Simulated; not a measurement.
## GaB, triplet: reading a ladder of total energies

Geometry: a point of a stretch scan, not a stationary point.

```xyz
2

B     0.0000    0.0000    0.0000
Ga    0.0000    0.0000    1.6560
```

Basis cc-pVDZ. Correlated methods freeze the noble-gas cores and the filled d shells of p-block atoms, which leaves 6 electrons in 26 orbitals. Prefix R: restricted or restricted open-shell reference. No spin–orbit coupling is included, and no scalar relativity.

Full CI is exact within this basis and frozen core; it isn't the basis-set limit.

RCCSD has a T1 diagnostic of 0.058 and a largest doubles amplitude of 0.21.

Runs differ by some tens of microhartree through their thresholds and, for an open shell, their frozen cores, so steps under 0.03 kcal/mol mean nothing.

| level | total energy (hartree) |
| --- | --- |
| RHF | -1947.674975 |
| RMP2 | -1947.780905 |
| RCCSD | -1947.811322 |
| RCCSD(T) | -1947.819696 |
| RCCSDT | -1947.821425 |
| RCCSDT(Q) | -1947.821980 |
| full CI | -1947.822152 |

Problem. What is the correlation energy at full CI, and what share of it do RMP2 and RCCSDT(Q) recover?

Solution. E(corr) = -1947.822152 − (-1947.674975) = -0.147177 hartree = -4.005 eV. RMP2: -0.105930 / -0.147177 = 71.97 %. RCCSDT(Q): -0.147005 / -0.147177 = 99.88 %.

Problem. By how many kcal/mol does RCCSD(T) miss full CI (1 hartree = 627.509 kcal/mol), and which steps make up the rest?

Solution. -1947.819696 − (-1947.822152) = 0.002456 hartree = 1.54 kcal/mol. Steps: RCCSDT − RCCSD(T) = -1.08, RCCSDT(Q) − RCCSDT = -0.35, full CI − RCCSDT(Q) = -0.11 kcal/mol. With more than one leading determinant such errors change with state and geometry, and needn't cancel in differences.

Timing: 22 timed runs behind this (inputs of 2 atoms) needed 0.6 to 14 s of wall time each (median 3.6 s), on one thread of Arm Neoverse V2. For example: CCSD(T)/cc-pVDZ (2 runs), 5.5 to 6 s each; CCSDT(Q)/cc-pVDZ (2 runs), 9 to 11 s each. Launch command: `dft run in.yaml --threads 1 --pin off --events-out ev --progress --plain --max-ram 2393MiB`. Each time covers all that its run computed. The hosts were shared with other jobs. The program was a development build.
